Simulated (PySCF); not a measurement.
Species: C6H10.
Numbering: `[CH2:1]=[C:2]1[CH2:3][CH:4]([CH3:5])[CH2:6]1` (hydrogens: H7, H8 on C1; H9, H10 on C3; H11 on C4; H12, H13, H14 on C5; H15, H16 on C6)

Cartesian coordinates in Å at the PBE0-D3(BJ)/def2-SVP level; atoms count from 1:
```xyz
16
C6H10 angstrom
C      2.5985    0.1328    0.1894
C      1.2719    0.0414    0.1998
C      0.2024    0.1822   -0.8595
C     -0.8324    0.3918    0.2780
C     -2.1415   -0.3613    0.2032
C      0.2365   -0.0934    1.2929
H      3.1772    0.0559    1.1144
H      3.1502    0.2926   -0.7416
H      0.3263    0.9871   -1.6008
H      0.0262   -0.7631   -1.4026
H     -1.0200    1.4686    0.4190
H     -1.9646   -1.4403    0.0618
H     -2.7605   -0.0106   -0.6380
H     -2.7304   -0.2367    1.1259
H      0.0735   -1.1459    1.5851
H      0.3867    0.4987    2.2092
```

The closed-shell ground state was solved at several levels (PySCF, density fitting, gas phase, non-relativistic).

| level | basis functions | total energy (Eh) | HOMO (eV) | LUMO (eV) | gap (eV) | dipole (D) |
| --- | --- | --- | --- | --- | --- | --- |
| PBE0/cc-pVTZ | 320 | -234.3984 | -6.94 | 0.32 | 7.26 | 0.69 |
| BHandHLYP/pcSseg-1 | 152 | -234.4222 | -7.95 | 1.43 | 9.38 | 0.66 |
| PBE0/def2-TZVP | 246 | -234.4018 | -6.96 | 0.27 | 7.23 | 0.71 |
| CAM-B3LYP/def2-SVPD | 200 | -234.3079 | -8.32 | 1.33 | 9.65 | 0.69 |
| BP86/pcSseg-1 | 152 | -234.5774 | -5.95 | -0.74 | 5.21 | 0.69 |

(1) Estimate the row for LC-wPBE/pcSseg-1, a basis of 152 functions; the other rows only guide the guess.

(2) Over all these levels, which gives the widest orbital gap and which the narrowest?

(3) How far do the dipole and the HOMO energy spread over the levels?

Results:

(1) Total energy -234.4317 Eh, HOMO -9.71 eV, LUMO 2.63 eV, gap 12.34 eV, dipole 0.66 D.

(2) LC-wPBE/pcSseg-1 (range-separated hybrid) has the widest, 12.34 eV, and BP86/pcSseg-1 (GGA) the narrowest, 5.21 eV. The two share the basis. From the narrowest to the widest the HOMO moves by -3.76 eV and the LUMO by +3.37 eV.

(3) The dipole runs from 0.66 to 0.71 D (mean 0.68 D) and the HOMO from -9.71 to -5.95 eV.

One conformer stands for the species.

Wall-clock times with 16 atoms in the input: BHandHLYP/pcSseg-1 NMR shielding, 12 s; BP86/pcSseg-1 NMR shielding, 17 s; LC-wPBE/pcSseg-1 NMR shielding, 22 s; PBE0/def2-TZVP NMR shielding, 37 s; PBE0/cc-pVTZ NMR shielding, 45 s; TDDFT CAM-B3LYP/def2-SVPD, 79 s. They ran on one thread of Arm Neoverse V2 (where recorded). This isn't a like-for-like benchmark. Some hosts were shared with other jobs.
